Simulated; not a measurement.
Input:

Input:
```yaml
crystal:
  periodic: [false, false, false]
  atoms:
    - {symbol: C, position_ang: [0.69937568, 1.82728426, 0.00054562]}
    - {symbol: C, position_ang: [0.70156397, 0.30144699, 0.00086227]}
    - {symbol: C, position_ang: [-0.70156397, -0.30144699, -0.00086227]}
    - {symbol: C, position_ang: [-0.69937568, -1.82728426, -0.00054562]}
    - {symbol: H, position_ang: [1.71402131, 2.22985319, 0.00179956]}
    - {symbol: H, position_ang: [-1.71402131, -2.22985319, -0.00179956]}
    - {symbol: H, position_ang: [0.18459666, 2.21933891, 0.88117291]}
    - {symbol: H, position_ang: [0.18691897, 2.21897643, -0.88159613]}
    - {symbol: H, position_ang: [-0.18691897, -2.21897643, 0.88159613]}
    - {symbol: H, position_ang: [-0.18459666, -2.21933891, -0.88117291]}
    - {symbol: H, position_ang: [1.25015028, -0.06514793, -0.87321431]}
    - {symbol: H, position_ang: [1.24784513, -0.06478813, 0.87653194]}
    - {symbol: H, position_ang: [-1.24784513, 0.06478813, -0.87653194]}
    - {symbol: H, position_ang: [-1.25015028, 0.06514793, 0.87321431]}
basis:
  gaussian:
    orbitals: def2-TZVPD
hamiltonian:
  xc: {name: PBE}
magnetization: {spin_polarized: true, initial_magnetization: 2}
```

Predict the final energy.

-157.99255 Eh (PBE/def2-TZVPD). This is trans-butane in an excited triplet state (unrestricted, ⟨S²⟩ = 2.00), as a single point at the given geometry; the molecule's ground state is a closed-shell singlet. The basis has 238 functions.
